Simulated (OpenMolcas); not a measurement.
**[NH3]+ (SMILES [NH3+]): a chain of runs**

Aim: a series of 9 runs (ROHF/pcseg-0, CASSCF(7,7)/pcseg-0, CASPT2(7,7)/pcseg-0, CASPT2[IPEA 0](7,7)/pcseg-0, SC-NEVPT2(7,7)/pcseg-0, PC-NEVPT2(7,7)/pcseg-0, MC-PDFT[tPBE](7,7)/pcseg-0, MRCI(7,7)/pcseg-0, and more) of [NH3]+. 

The calculation is run with OpenMolcas 26.06.

1 further run of the same task is left out (set aside as unsound or not needed).

### 1 Starting point

[NH3]+: 4 atoms, total charge +1, spin state doublet. SMILES: `[NH3+]`. The N1–H2 distance was set to 1.285 Å, away from the relaxed value.

Bond lengths: N1–H3 1.028 Å, N1–H4 1.028 Å. Angles: H3–N1–H4 120.0°. A long bond or contact: N1–H2 1.285 Å.

### 2 A single-point energy at ROHF/pcseg-0 (run 1)

File step1.inp:

```
>>> EXPORT MOLCAS_PRINT=2

&gateway
  baslib=$CurrDir
  coord
  4
  bohr
  N     -0.24096465     0.11086834    -0.40678245
  H      0.96508313    -0.45117211     1.62384166
  H     -2.12237598    -0.34020928    -0.57587514
  H      0.67456987     1.01774791    -1.85966058
  basis=pcseg-0
  group=NoSym

&seward

&scf
  uhf
  charge=1
  spin=2
  prorbitals=1 1

&rasscf
  fileorb=$Project.UnaOrb
  spin=2
  nactel=1 0 0
  inactive=4
  ras2=1
  outorbitals=Canonical
  orblisting=Nothing
```

The basis set pcseg-0 is read from a file made from the Basis Set Exchange's data (not shown).

Run with:

```bash
$ export MOLCAS_MEM=1860
$ pymolcas step1.inp > step1.log
```

The log of the run:

```text
--- Start Module: gateway ---
[...]
--- Stop Module: gateway /rc=_RC_ALL_IS_WELL_ ---
[...]
      Basis functions           15
[...]
--- Start Module: scf ---
[...]
       Convergence after  14 Iterations
[...]
::    Total SCF energy                                -55.6797657547
[...]
      Total spin, S                                     0.5091228080
[...]
--- Stop Module: scf /rc=_RC_ALL_IS_WELL_ ---
[...]
--- Start Module: rasscf ---
[...]
      Number of active orbitals                  1
[...]
      Spin quantum number                      0.5
[...]
      Active orbitals                            1
[...]
      Number of CSFs                             1
[...]
      Number of root(s) required                 1
[...]
      Convergence after  6 iterations
[...]
      printout of CI-coefficients larger than  0.05 for root  1
      energy=     -55.675988
      conf/sym  1     Coeff  Weight
             1  u   1.00000 1.00000
      Natural orbitals and occupation numbers for root  1
      sym 1:   1.000000
      ************************************************************************************************************************
      *                                                    Final results                                                     *
[...]
::    RASSCF root number  1 Total energy:    -55.67598802
[...]
      Total electronic charge=    9.000000
      Total            charge=    1.000000
[...]
      Dipole Moment (debye):
      Origin of the operator (angstrom)=   -0.1200    0.0553   -0.2025
                   X=  3.4008E-01               Y= -1.5396E-01               Z=  5.7618E-01           Total=  6.8654E-01
      Center of Charge (angstrom)
[...]
--- Stop Module: rasscf /rc=_RC_ALL_IS_WELL_ ---
[...]
```

Run time: 3.9 s. Hardware: 1 thread of Intel Xeon Platinum 8259CL at 2.50GHz (Skylake/Cascade Lake), shared host; peak memory 0.37 GiB.

### 3 The energy at CASSCF(7,7)/pcseg-0 (run 2)

File step2.inp:

```
&GATEWAY
 BasLib
 $CurrDir
 Coord
 4
 bohr
 N     -0.24096465     0.11086834    -0.40678245
 H      0.96508313    -0.45117211     1.62384166
 H     -2.12237598    -0.34020928    -0.57587514
 H      0.67456987     1.01774791    -1.85966058
 Basis
 pcseg-0
 Group
 NoSym

&SEWARD

&RASSCF
 FileOrb
 $CurrDir/step1.RasOrb
 Spin
 2
 Nactel
 7 0 0
 Inactive
 1
 Ras2
 7
 OrbListing
 Nothing
 OrbAppear
 Compact
```

The basis set pcseg-0 is read from a file made from the Basis Set Exchange's data (not shown).

Run with:

```bash
$ export MOLCAS_MEM=1860
$ pymolcas step2.inp > step2.log
```

The log of the run:

```text
--- Start Module: gateway ---
[...]
--- Stop Module: gateway /rc=_RC_ALL_IS_WELL_ ---
--- Start Module: seward ---
[...]
      Basis functions           15
--- Stop Module: seward /rc=_RC_ALL_IS_WELL_ ---
--- Start Module: rasscf ---
[...]
      Number of active orbitals                  7
[...]
      Spin quantum number                      0.5
[...]
      Active orbitals                            7
[...]
      Number of CSFs                           784
[...]
      Number of root(s) required                 1
[...]
      Convergence after 10 iterations
[...]
      printout of CI-coefficients larger than  0.05 for root  1
      energy=     -55.758332
      conf/sym  1111111     Coeff  Weight
             1  222u000   0.97809 0.95666
             8  22udu00  -0.05001 0.00250
            80  220u200   0.11709 0.01371
           115  202u002   0.06539 0.00428
           123  ud2u0ud   0.06071 0.00369
      Natural orbitals and occupation numbers for root  1
      sym 1:   1.982024   1.976310   1.961334   1.000000   0.037981   0.021123   0.021229
      ************************************************************************************************************************
      *                                                    Final results                                                     *
[...]
::    RASSCF root number  1 Total energy:    -55.75833205
[...]
      Total electronic charge=    9.000000
      Total            charge=    1.000000
[...]
      Dipole Moment (debye):
      Origin of the operator (angstrom)=   -0.1200    0.0553   -0.2025
                   X=  2.7404E-01               Y= -1.2348E-01               Z=  4.6477E-01           Total=  5.5349E-01
      Center of Charge (angstrom)
[...]
--- Stop Module: rasscf /rc=_RC_ALL_IS_WELL_ ---
[...]
```

It took 2.8 s on 1 thread of Intel Xeon Platinum 8259CL at 2.50GHz (Skylake/Cascade Lake), shared host; peak memory 0.37 GiB.

Runs 3 to 4 aren't shown in full; the table further down has their settings and results.

### 4 The energy at SC-NEVPT2(7,7)/pcseg-0 (run 5)

File step5.inp:

```
&GATEWAY
 BASLIB=$CurrDir
 COORD
 4
 bohr
 N     -0.24096465     0.11086834    -0.40678245
 H      0.96508313    -0.45117211     1.62384166
 H     -2.12237598    -0.34020928    -0.57587514
 H      0.67456987     1.01774791    -1.85966058
 BASIS=pcseg-0
 GROUP=NoSym

&SEWARD

&RASSCF
 FILEORB=$CurrDir/step2.RasOrb
 SPIN=2
 NACTEL=7 0 0
 INACTIVE=1
 RAS2=7
 ORBLISTING=Nothing
 ORBAPPEAR=Compact

&CASPT2
 SC-NEVPT2
 FROZEN=1
```

The basis set pcseg-0 is read from a file made from the Basis Set Exchange's data (not shown).

Run with:

```bash
$ export MOLCAS_MEM=1860
$ pymolcas step5.inp > step5.log
```

The log of the run:

```text
--- Start Module: gateway ---
[...]
--- Stop Module: gateway /rc=_RC_ALL_IS_WELL_ ---
[...]
      Basis functions           15
[...]
--- Start Module: rasscf ---
[...]
      Number of active orbitals                  7
[...]
      Spin quantum number                      0.5
[...]
      Active orbitals                            7
[...]
      Number of CSFs                           784
[...]
      Number of root(s) required                 1
[...]
      Convergence after  5 iterations
[...]
      printout of CI-coefficients larger than  0.05 for root  1
      energy=     -55.758332
      conf/sym  1111111     Coeff  Weight
             1  222u000  -0.97809 0.95667
            80  220u200  -0.11708 0.01371
           115  202u002  -0.06539 0.00428
           123  ud2u0ud  -0.06071 0.00369
      Natural orbitals and occupation numbers for root  1
      sym 1:   1.982025   1.976312   1.961339   1.000000   0.037975   0.021122   0.021227
      ************************************************************************************************************************
      *                                                    Final results                                                     *
[...]
::    RASSCF root number  1 Total energy:    -55.75833205
[...]
      Total electronic charge=    9.000000
      Total            charge=    1.000000
[...]
      Dipole Moment (debye):
      Origin of the operator (angstrom)=   -0.1200    0.0553   -0.2025
                   X=  2.7406E-01               Y= -1.2349E-01               Z=  4.6481E-01           Total=  5.5354E-01
      Center of Charge (angstrom)
[...]
      E2 (Variational):          -0.0292082698
[...]
      E2 (Variational):          -0.0283149962
      Total energy:             -55.7866470427
[...]
      Reference weight:           0.99193
[...]
::    SC-NEVPT2 Root  1     Total energy:    -55.78664704
[...]
```

It took 3.3 s on 1 thread of Intel Xeon Platinum 8259CL at 2.50GHz (Skylake/Cascade Lake), shared host; peak memory 0.37 GiB.

Runs 6 to 8 aren't shown in full; the table further down has their settings and results.

### 5 A single-point energy at MRACPF(7,7)/pcseg-0 (run 9)

File step9.inp:

```
&GATEWAY
BasLib=$CurrDir
Coord
4
bohr
N     -0.24096465     0.11086834    -0.40678245
H      0.96508313    -0.45117211     1.62384166
H     -2.12237598    -0.34020928    -0.57587514
H      0.67456987     1.01774791    -1.85966058
Basis=pcseg-0
Group=NoSym
&SEWARD
&RASSCF
FileOrb=$CurrDir/step2.RasOrb
Spin=2
Nactel=7 0 0
Inactive=1
Ras2=7
OrbListing=Nothing
OrbAppear=Compact
&MOTRA
LumOrb
Frozen=1
&GUGA
Electrons=7
Spin=2
Inactive=0
Active=7
CIAll=1
&MRCI
ACPF
```

The basis set pcseg-0 is read from a file made from the Basis Set Exchange's data (not shown).

Run with:

```bash
$ export MOLCAS_MEM=1860
$ pymolcas step9.inp > step9.log
```

The log of the run:

```text
--- Start Module: gateway ---
[...]
--- Stop Module: gateway /rc=_RC_ALL_IS_WELL_ ---
[...]
      Basis functions           15
[...]
      Number of active orbitals                  7
[...]
      Spin quantum number                      0.5
[...]
      Active orbitals                            7
[...]
      Number of CSFs                           784
[...]
      Number of root(s) required                 1
[...]
      Convergence after  5 iterations
[...]
      printout of CI-coefficients larger than  0.05 for root  1
      energy=     -55.758332
      conf/sym  1111111     Coeff  Weight
             1  222u000  -0.97809 0.95667
            80  220u200  -0.11708 0.01371
           115  202u002  -0.06539 0.00428
           123  ud2u0ud  -0.06071 0.00369
      Natural orbitals and occupation numbers for root  1
      sym 1:   1.982025   1.976312   1.961339   1.000000   0.037975   0.021122   0.021227
      ************************************************************************************************************************
      *                                                    Final results                                                     *
[...]
::    RASSCF root number  1 Total energy:    -55.75833205
[...]
      Dipole Moment (debye):
      Origin of the operator (angstrom)=   -0.1200    0.0553   -0.2025
                   X=  2.7406E-01               Y= -1.2349E-01               Z=  4.6481E-01           Total=  5.5354E-01
      Center of Charge (angstrom)
[...]
--- Start Module: guga ---
[...]
--- Stop Module: guga /rc=_RC_ALL_IS_WELL_ ---
--- Start Module: mrci ---
[...]
       USE THE DEFAULT ACPF G-VALUE GFAC=  0.28571428571428570
[...]
      Total electronic charge=    9.000000
      Total            charge=    1.000000
[...]
  ACPF State   1     Total energy:    -55.79297050
[...]
--- Stop Module: mrci /rc=_RC_ALL_IS_WELL_ ---
[...]
```

Run time: 10 s. Hardware: 1 thread of Intel Xeon Platinum 8259CL at 2.50GHz (Skylake/Cascade Lake), shared host; peak memory 0.37 GiB.

### 6 All runs side by side

```
run                        level   active rule  inactive  energy (Eh)  wall time
  1                 ROHF/pcseg-0             –         –   -55.675988      3.9 s
  2          CASSCF(7,7)/pcseg-0  full valence         1   -55.758332      2.8 s
  3          CASPT2(7,7)/pcseg-0  full valence         1   -55.787739      3.9 s
  4  CASPT2[IPEA 0](7,7)/pcseg-0  full valence         1   -55.788371      2.9 s
  5       SC-NEVPT2(7,7)/pcseg-0  full valence         1   -55.786647      3.3 s
  6       PC-NEVPT2(7,7)/pcseg-0  full valence         1   -55.787540      4.8 s
  7   MC-PDFT[tPBE](7,7)/pcseg-0  full valence         1   -55.923141      3.3 s
  8            MRCI(7,7)/pcseg-0  full valence         1   -55.792663        9 s
  9          MRACPF(7,7)/pcseg-0  full valence         1   -55.792971       10 s
```

### 7 Outcome

| quantity | value |
| --- | --- |
| run 9, MRACPF(7,7)/pcseg-0: total energy | -55.79297 Eh |

In words: Below the ROHF energy at the same shape and in the same basis (pcseg-0): CASSCF(7,7) -82.3 mEh; CASPT2(7,7) -111.8 mEh; CASPT2[IPEA 0](7,7) -112.4 mEh; SC-NEVPT2(7,7) -110.7 mEh; PC-NEVPT2(7,7) -111.6 mEh; MRCI(7,7) -116.7 mEh. Active-space methods hold only the correlation inside their space unless a perturbation or CI step follows. All runs together took 44 s, the longest 10 s.
